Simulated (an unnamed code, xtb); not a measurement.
**Ligand exchange: C2H2F4 + SiH2(OH)(SiH3) → C2H3F3O + SiH2(SiH3)F**

Species: C2H2F4 `FCC(F)(F)F`, singlet; SiH2(OH)(SiH3) (disilanol), singlet; C2H3F3O (2,2,2-trifluoroethanol) `OCC(F)(F)F`, singlet; SiH2(SiH3)F, singlet. The partners trade F for OH: C–F and Si–OH bonds give way to C–OH and Si–F.

Shapes, held fixed at every level: PBE0-D4/def2-TZVP. Flexible molecules stand in one conformer, not always the lowest. Programs: unnamed code, xtb 6.7.1. The zero-point and thermal change to 298 K, harmonic and unscaled (PBE0-D4/def2-TZVP), is +2.3 kJ/mol.

```json
{"level": "GFN0-xTB", "kind": "semi-empirical", "ΔH(298 K) (kJ/mol)": "-56.5", "less CCSD(T)/CBS estimate": "-4.4"}
{"level": "HF/def2-TZVPP", "kind": "Hartree–Fock", "ΔH(298 K) (kJ/mol)": "-49.7", "less CCSD(T)/CBS estimate": "+2.4"}
{"level": "SPW92/def2-TZVPP", "kind": "LDA", "ΔH(298 K) (kJ/mol)": "-47.9", "less CCSD(T)/CBS estimate": "+4.2"}
{"level": "B3LYP-D4/def2-TZVPP", "kind": "global hybrid", "ΔH(298 K) (kJ/mol)": "-48.1", "less CCSD(T)/CBS estimate": "+4.0"}
{"level": "MP2/def2-SVP", "kind": "perturbation theory", "ΔH(298 K) (kJ/mol)": "-54.5", "less CCSD(T)/CBS estimate": "-2.4"}
{"level": "CCSD/def2-SVP", "kind": "coupled cluster or CI", "ΔH(298 K) (kJ/mol)": "-53.4", "less CCSD(T)/CBS estimate": "-1.3"}
{"level": "CCSD/def2-TZVPP", "kind": "coupled cluster or CI", "ΔH(298 K) (kJ/mol)": "-50.6", "less CCSD(T)/CBS estimate": "+1.5"}
{"level": "CCSD(T)/CBS estimate", "kind": "coupled cluster or CI", "ΔH(298 K) (kJ/mol)": "-52.1", "less CCSD(T)/CBS estimate": "0.0"}
```

The highest level, CCSD(T)/CBS estimate, gives ΔH(298 K) = -52.1 kJ/mol; the levels span -56.5 to -47.9. The column of differences is taken from that level and isn't an error. No measured value is set beside it here. The CBS estimate extrapolates MP2 from def2-TZVPP and def2-QZVPP and adds CCSD(T) − MP2 in the triple-zeta set, cores frozen.

Run times: PBE0-D4/def2-TZVP vibrational analysis in the unnamed code (4 runs, 8 to 9 atoms), 39 to 81 s each on 2 to 4 threads. Each time covers all that its run computed. Some hosts were shared, and the unnamed code was a development build.
